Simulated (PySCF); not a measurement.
**AlH2O (SMILES [O][AlH2]): FCI/STO-3G**

What is the energy change on altering one bond length of AlH2O at FCI/STO-3G? 

The calculation is run with PySCF 2.14.0.

7 further runs of the same task are left out: 7 set aside as unsound or not needed.

**1. Starting point**

AlH2O has 4 atoms, charge 0, and is taken as a doublet. SMILES: `[O][AlH2]`. The coordinates come from a PBE0-D4/def2-TZVP relaxation.

Bond lengths: O1–Al2 1.727 Å, Al2–H3 1.578 Å, Al2–H4 1.578 Å. Angles: O1–Al2–H3 115.8°, O1–Al2–H4 115.8°, H3–Al2–H4 128.3°.

**2. The energy at FCI/STO-3G**

Input file job.py:

```python
# [O][AlH2]
from pyscf import gto, scf, mcscf

mol = gto.M(
    atom=[
    ('O', (0.062600, -0.856300, 1.401400)),
    ('Al', (0.011300, 0.029900, -0.080400)),
    ('H', (-1.149600, -0.360800, -1.076000)),
    ('H', (1.131100, 1.126800, -0.265300)),
],
    spin=1,
    basis='sto-3g',
    max_memory=1860,
    verbose=3,
)

hf = scf.ROHF(mol)
hf.conv_tol = 1e-10
hf.kernel()
if not hf.converged:
    hf = hf.newton().run(hf.mo_coeff, hf.mo_occ)

cas = mcscf.CASCI(hf, hf.mo_coeff.shape[-1] - 6, (mol.nelec[0] - 6, mol.nelec[1] - 6))  # full CI above the frozen core
cas.fix_spin_(ss=0.75)
cas.kernel()
etot = cas.e_tot
print('E(%s) = %.9f' % ('FCI', etot))
```

Command:

```console
$ OMP_NUM_THREADS=1 python job.py
```

The program printed:

```text
converged SCF energy = -314.003054295278
CASCI E = -314.074059670988  E(CI) = -28.3496024864629  S^2 = 0.7500000
E(FCI) = -314.074059671
```

Run time: 1.1 s. Hardware: 1 thread of Arm Neoverse V2, shared host; peak memory 0.13 GiB.

**3. The distorted shape at the same level**

Input file input.py:

```python
from pyscf import gto, mcscf

molecule = gto.Mole()
molecule.atom = 'O 1.455662 -0.387466 2.596104; Al 1.404362 0.498734 1.114304; H -1.149600 -0.360800 -1.076000; H 2.524162 1.595634 0.929404'
molecule.max_memory = 1860
molecule.verbose = 3
molecule.basis = 'sto-3g'
molecule.spin = 1
molecule.build()

mf = molecule.ROHF()
mf.conv_tol = 1e-10
mf.kernel()
if not mf.converged:
    mf = mf.newton().run(mf.mo_coeff, mf.mo_occ)

cas = mcscf.CASCI(mf, mf.mo_coeff.shape[-1] - 6, (molecule.nelec[0] - 6, molecule.nelec[1] - 6))  # full CI above the frozen core
cas.fix_spin_(ss=0.75)
cas.kernel()
e_final = cas.e_tot
print('E = %.10f Eh' % e_final)
```

Command:

```console
$ OMP_NUM_THREADS=1 python input.py
```

The program printed:

```text
converged SCF energy = -313.754525445824
CASCI E = -313.922239934046  E(CI) = -27.1537699194816  S^2 = 0.7500000
E = -313.9222399340 Eh
```

It took 2.2 s on 1 thread of Arm Neoverse V2, shared host; peak memory 0.13 GiB.

**4. What came out**

At FCI/STO-3G, 6 core orbitals frozen:

```
                                                          quantity          value
                                         first shape: total energy  -314.07406 Eh
                 first shape: dipole moment (Hartree–Fock density)         1.22 D
          first shape: correlation energy (6 core orbitals frozen)      -71.0 mEh
                                     distorted shape: total energy  -313.92224 Eh
             distorted shape: dipole moment (Hartree–Fock density)         3.33 D
      distorted shape: correlation energy (6 core orbitals frozen)     -167.7 mEh
energy change with the Al2–H3 bond stretched from 1.578 to 3.473 Å       4.131 eV
```

In words: With the Al2–H3 bond stretched from 1.578 to 3.473 Å the energy rises by 4.13 eV (399 kJ/mol). The first shape isn't relaxed at this level, so the change isn't measured from a minimum. The minimal basis adds a large error of its own. Mulliken charges (first shape) of the mean-field density run from -0.36 on O1 to +0.90 on Al2.
